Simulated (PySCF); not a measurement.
# Atomic charges against the basis set

Species: CHF3O.
Geometry (PBE0-D3(BJ)/def2-SVP, Å), atoms numbered from 1 in this order:
```
atom  x, y, z in Å
O1     0.7672    0.2115   -0.7596
C2    -0.2560   -0.1515    0.0218
F3    -0.8356    0.8992    0.6115
F4    -1.1546   -0.7682   -0.7192
F5     0.1260   -0.9756    1.0031
H6     1.4160    0.6886   -0.2268
```

PBE0 throughout (PySCF), one geometry, spherical d and f functions. Isolated species at its PBE0-D3(BJ)/def2-SVP geometry, gas phase. Atoms taken as equivalent share a column and are averaged.

Mulliken charges (e):

```tsv
basis	functions	O1	C2	F3/F4/F5	H6
STO-3G	26	-0.301	+0.428	-0.119	+0.230
6-31G	47	-0.533	+0.883	-0.257	+0.421
pcSseg-0	47	-0.617	+1.167	-0.320	+0.411
6-31G*	72	-0.616	+1.042	-0.292	+0.450
def2-SVP	75	-0.217	+0.535	-0.175	+0.206
cc-pVDZ	75	-0.199	+0.518	-0.164	+0.173
pcSseg-1	90	-0.378	+0.894	-0.257	+0.254
aug-cc-pVDZ	124	-0.431	+1.577	-0.423	+0.123
6-311+G(2d,p)	141	-0.414	+1.071	-0.318	+0.298
def2-TZVP	161	-0.375	+0.506	-0.158	+0.342
cc-pVTZ	164	-0.242	+0.461	-0.147	+0.223
IGLO-III	185	-0.337	+0.550	-0.177	+0.319
```

IAO charges (e):

```csv
basis,functions,O1,C2,F3/F4/F5,H6
STO-3G,26,-0.355,+0.544,-0.153,+0.270
6-31G,47,-0.473,+0.865,-0.258,+0.384
pcSseg-0,47,-0.468,+0.872,-0.259,+0.373
6-31G*,72,-0.497,+0.959,-0.280,+0.378
def2-SVP,75,-0.490,+0.949,-0.279,+0.379
cc-pVDZ,75,-0.494,+0.950,-0.279,+0.380
pcSseg-1,90,-0.494,+0.955,-0.281,+0.383
aug-cc-pVDZ,124,-0.506,+0.964,-0.284,+0.393
"6-311+G(2d,p)",141,-0.506,+0.964,-0.284,+0.394
def2-TZVP,161,-0.507,+0.976,-0.287,+0.391
cc-pVTZ,164,-0.507,+0.974,-0.286,+0.391
IGLO-III,185,-0.508,+0.970,-0.285,+0.394
```

Hirshfeld charges (e):

```tsv
basis	functions	O1	C2	F3/F4/F5	H6
STO-3G	26	-0.193	+0.319	-0.091	+0.147
6-31G	47	-0.210	+0.310	-0.101	+0.203
pcSseg-0	47	-0.209	+0.305	-0.100	+0.203
6-31G*	72	-0.208	+0.296	-0.096	+0.199
def2-SVP	75	-0.206	+0.305	-0.099	+0.197
cc-pVDZ	75	-0.202	+0.295	-0.096	+0.195
pcSseg-1	90	-0.208	+0.312	-0.100	+0.196
aug-cc-pVDZ	124	-0.205	+0.306	-0.098	+0.194
6-311+G(2d,p)	141	-0.204	+0.307	-0.100	+0.197
def2-TZVP	161	-0.206	+0.303	-0.099	+0.199
cc-pVTZ	164	-0.205	+0.302	-0.098	+0.196
IGLO-III	185	-0.206	+0.307	-0.099	+0.196
```

Some averages cover members that differ in this geometry, most widely: F3/F4/F5, IAO in 6-31G -0.269 to -0.237; F3/F4/F5, Mulliken in cc-pVDZ -0.175 to -0.143; F3/F4/F5, Mulliken in cc-pVTZ -0.158 to -0.127; F3/F4/F5, Mulliken in def2-SVP -0.185 to -0.155 e.

Problem. Which scheme is steadiest as the basis changes?

Solution. Largest range over the bases for any column: Hirshfeld 0.06 e, IAO 0.43 e, Mulliken 1.15 e. Hirshfeld charges move least and Mulliken charges most, counted in e. Without the minimal STO-3G basis the ranges are Hirshfeld 0.02, IAO 0.11, Mulliken 1.12 e.

Problem. How much do the charges still move between the two largest bases, cc-pVTZ and IGLO-III?

Solution. At most, over all atoms: Mulliken 0.096 e, IAO 0.004 e, Hirshfeld 0.005 e.

Problem. What do the same runs give for the total energy, the frontier levels and the dipole moment?

Solution. 
```
        basis  energy (Eh)  HOMO (eV)  LUMO (eV)  μ (D)
       STO-3G    -407.2248      -5.81       8.81   1.43
        6-31G    -412.9396     -10.60       1.42   2.38
     pcSseg-0    -412.0955     -10.68       1.31   2.34
       6-31G*    -413.0620     -10.08       1.96   1.98
     def2-SVP    -412.7632     -10.36       1.39   2.06
      cc-pVDZ    -413.0995     -10.16       1.44   1.99
     pcSseg-1    -413.0469     -10.57       0.92   2.05
  aug-cc-pVDZ    -413.1359     -10.59      -0.35   1.94
6-311+G(2d,p)    -413.2147     -10.63      -0.01   2.00
    def2-TZVP    -413.2608     -10.55       0.70   2.00
      cc-pVTZ    -413.2382     -10.46       0.86   1.96
     IGLO-III    -413.2655     -10.58       0.33   1.95
```

The dipole is fixed by the density alone, so its range of 0.95 D shows that the density itself changes with the basis, not only its division among atoms.

Time and hardware: 12 timed runs behind this (inputs of 6 atoms) needed 1.5 to 11 s of wall time each (median 5.1 s), on one thread of Arm Neoverse N1 or Arm Neoverse V1. Among them: PBE0/STO-3G NMR shielding, 1.5 s; PBE0/6-31G NMR shielding, 2.8 s; PBE0/def2-SVP NMR shielding, 3.6 s; PBE0/pcSseg-1 NMR shielding, 6.6 s; PBE0/def2-TZVP NMR shielding, 9.3 s; PBE0/IGLO-III NMR shielding, 11 s. Each time covers all that its run computed. The hosts were shared, so the times are rough.
